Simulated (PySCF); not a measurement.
Compound: C5H4O.
Structure used (PBE0-D3(BJ)/def2-SVP), in Å, numbered top down from 1:
```
atom  x, y, z in Å
C1     2.573    0.459    0.435
C2     1.366    0.082    0.062
C3     0.206   -0.288   -0.302
C4    -1.021   -0.645   -0.662
C5    -2.205    0.116   -0.224
O6    -3.334   -0.179   -0.527
H7     3.461   -0.098    0.117
H8     2.724    1.337    1.072
H9    -1.203   -1.519   -1.298
H10   -1.977    1.000    0.423
```

The closed-shell ground state was solved at several levels (PySCF, density fitting, gas phase, non-relativistic).

```json
{"level": "wB97X-D/def2-SVPD", "basis functions": "155", "total energy (Eh)": "-267.7663", "HOMO (eV)": "-9.42", "LUMO (eV)": "-1.22", "gap (eV)": "8.20", "dipole (D)": "4.30"}
{"level": "B3LYP/pcJ-1", "basis functions": "202", "total energy (Eh)": "-268.0711", "HOMO (eV)": "-7.26", "LUMO (eV)": "-3.00", "gap (eV)": "4.26", "dipole (D)": "4.08"}
```

Task: What might PBE0/pcSseg-1 (122 basis functions) give for the same quantities?

Result: Total energy -267.7081 Eh, HOMO -7.52 eV, LUMO -2.85 eV, gap 4.67 eV, dipole 4.07 D.

Task: Over all these levels, which gives the widest orbital gap and which the narrowest?

Result: wB97X-D/def2-SVPD (range-separated hybrid) has the widest, 8.20 eV, and B3LYP/pcJ-1 (global hybrid, 20 % exact exchange) the narrowest, 4.26 eV. Functional and basis both differ between the two, so the spread mixes both effects.

Task: How far do the dipole and the HOMO energy spread over the levels?

Result: The dipole runs from 4.07 to 4.30 D (mean 4.15 D) and the HOMO from -9.42 to -7.26 eV.

One conformer stands for the species.

Note: wB97X-D ran without an empirical dispersion term, which enters the total energy and its gradient alone.

Wall time of the runs with 10 atoms in the input: PBE0/pcSseg-1 NMR shielding, 8.6 s; B3LYP/pcJ-1 indirect spin-spin coupling, 19 s; TDDFT wB97X-D/def2-SVPD, 1.9 min. They ran on one thread (processor not recorded). Each time covers all that its run computed.
